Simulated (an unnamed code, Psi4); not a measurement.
## C6H8 (cis-2,3,4-hexatriene): the vertical energy of the triplet above the singlet from total energies

The species is C6H8 (14 atoms), meant as a singlet with charge 0. As SMILES, `CC=C=C=CC`. Geometry: relaxed at PBE0-D4/def2-TZVP.

Both states at this one shape; open shells run unrestricted unless said. 1 Eh = 27.2114 eV.

```
                             level  program  singlet C6H8 (Eh)  triplet C6H8 (Eh)
   HF/6-31G* (spherical functions)     Psi4        -231.767636        -231.692756
B3LYP/6-31G* (spherical functions)  unnamed        -233.364512        -233.262509
B3LYP/6-31G* (Cartesian functions)  unnamed        -233.369387        -233.267371
```

Problem. Work out the vertical gap, second state less first, at each level.

Solution. 
1. HF/6-31G* (spherical functions): -231.692756 − (-231.767636) = 0.074880 Eh = 2.04 eV.
2. B3LYP/6-31G* (spherical functions): -233.262509 − (-233.364512) = 0.102003 Eh = 2.78 eV.
3. B3LYP/6-31G* (Cartesian functions): -233.267371 − (-233.369387) = 0.102016 Eh = 2.78 eV.

No measured value is set beside it here; the levels span 2.04 to 2.78 eV. Hartree–Fock favours the state with fewer electron pairs, since it lacks pair correlation.

Wall-clock times with 14 atoms in the input: unnamed code (4 runs), 14 to 22 s each. They ran on one thread of various Arm Neoverse and Intel Xeon processors. Each time covers all that its run computed. The hosts were shared, so the times are rough. The unnamed code was a development build.
